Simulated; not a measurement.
Results of PBE (plane waves, PAW) for rock-salt CaTe.

A relaxed, unreconstructed slab of the (100) face has 8 atoms, two equal faces of 20.438 Å² each and an energy of -35199.7915 eV. A bulk cell of 4 atoms with the same orientation and in-plane k mesh has -17600.2604 eV. Energies are extrapolated to zero smearing.

Run with plane-wave cutoff 500 eV, 6×6×1 k mesh (along the axes of the cell as run), gaussian smearing 0.02 eV, scalar-relativistic PAW data made under PBE.

Worked out: γ = (E_slab − N E_bulk per atom)/2A = [-35199.7915 − 8 × (-17600.2604/4)]/(2 × 20.438) = 0.0178 eV/Å². With 16.022 J/m² per eV/Å² this is 0.29 J/m², or 0.36 eV per surface cell and face.

The program is an electronic-structure code.
